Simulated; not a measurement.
Input:

Input:
```yaml
crystal:
  periodic: [false, false, false]
  atoms:
    - {symbol: C, position_ang: [0.01393878, 0.00076022, -0.01273807]}
    - {symbol: F, position_ang: [0.77015832, 0.75953255, 0.74872667]}
    - {symbol: F, position_ang: [-0.76323752, -0.74175816, 0.74337848]}
    - {symbol: F, position_ang: [-0.72586593, 0.75907491, -0.78984317]}
    - {symbol: F, position_ang: [0.77515062, -0.77380419, -0.75261578]}
basis:
  gaussian:
    orbitals: def2-TZVP
hamiltonian:
  xc: b3lyp
  dispersion: d3bj
relax: {f_tol: 0.002, max_steps: 150}
```

What final total energy does it print?

-437.69002 Eh (B3LYP-D3(BJ)/def2-TZVP). The basis has 155 functions.
